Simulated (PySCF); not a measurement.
# SiH2S (SMILES [SiH]S): wB97X-V/STO-6G

What is the vertical ionisation energy of SiH2S at wB97X-V/STO-6G? 

The calculation is run with PySCF 2.14.0.

10 further runs of the same task are left out: 1 that didn't finish, 9 set aside as unsound or not needed.

**1. Starting point**

SiH2S: 4 atoms, total charge 0, spin state singlet. As SMILES, `[SiH]S`. Geometry: relaxed at PBE0-D4/def2-TZVP.

Bond lengths: Si1–S2 2.115 Å, Si1–H3 1.525 Å, S2–H4 1.346 Å. Angles: Si1–S2–H4 97.5°, S2–Si1–H3 89.3°.

**2. The energy at wB97X-V/STO-6G**

Input file run.py:

```python
from pyscf import gto, dft

molecule = gto.M(
    atom='Si -0.262800 -1.074400 0.161100; S 0.190500 0.958800 -0.206600; H 1.017500 -1.190800 0.981400; H -0.889700 1.246000 -0.956200',
    spin=0,
    verbose=3,
    basis='sto-6g',
    max_memory=1860,
)

myscf = dft.RKS(molecule, xc='wb97x-v')
myscf.nlcgrids.level = 1
myscf.grids.level = 5
myscf.conv_tol = 1e-10
myscf.kernel()
if not myscf.converged:
    myscf = myscf.newton().run(myscf.mo_coeff, myscf.mo_occ)

etot = myscf.e_tot
print('Final energy', etot)
```

Run with:

```sh
OMP_NUM_THREADS=1 python run.py
```

The log of the run:

```text
converged SCF energy = -686.274413101194
Final energy -686.2744131011938
```

Wall time 26 s (1 thread of Intel Xeon Platinum 8259CL at 2.50GHz (Skylake/Cascade Lake), shared host); peak memory 0.2 GiB.

**3. The doublet cation**

Input file input.py:

```python
from pyscf import gto, dft

molecule = gto.M(
    atom='''
Si  -0.262800  -1.074400   0.161100
S    0.190500   0.958800  -0.206600
H    1.017500  -1.190800   0.981400
H   -0.889700   1.246000  -0.956200
''',
    basis='sto-6g',
    verbose=3,
    spin=1,
    max_memory=1860,
    charge=1,
)

calc0 = dft.UKS(molecule, xc='wb97x-v')
calc0.conv_tol = 1e-10
calc0.nlcgrids.level = 1
calc0.grids.level = 5
calc0.kernel()
if not calc0.converged:
    calc0 = calc0.newton().run(calc0.mo_coeff, calc0.mo_occ)

etot = calc0.e_tot
print('E = %.10f Eh' % etot)
```

Run with:

```sh
OMP_NUM_THREADS=1 python input.py
```

The log of the run:

```text
converged SCF energy = -686.034609252503  <S^2> = 0.75711539  2S+1 = 2.0071028
E = -686.0346092525 Eh
```

It took 35 s on 1 thread of Intel Xeon Platinum 8259CL at 2.50GHz (Skylake/Cascade Lake), shared host; peak memory 0.21 GiB.

**4. What came out**

At wB97X-V/STO-6G:

| quantity | value |
| --- | --- |
| singlet SiH2S: total energy | -686.27441 Eh |
| singlet SiH2S: dipole moment | 0.94 D |
| singlet SiH2S: HOMO energy | -5.73 eV |
| singlet SiH2S: LUMO energy | 4.17 eV |
| singlet SiH2S: HOMO–LUMO gap | 9.90 eV |
| doublet cation: total energy | -686.03461 Eh |
| doublet cation: HOMO energy (highest over α and β) | -14.63 eV |
| doublet cation: LUMO energy (lowest over α and β) | -7.29 eV |
| doublet cation: ⟨S²⟩ | 0.757 |
| vertical ionisation energy (to the doublet cation) | 6.525 eV |

What this shows: Removing an electron at fixed nuclei costs 6.53 eV (150 kcal/mol). The negative HOMO energy of the first species, 5.73 eV, lies 0.79 eV below that difference. In a minimal basis such a difference can be off by several eV, whatever the method.
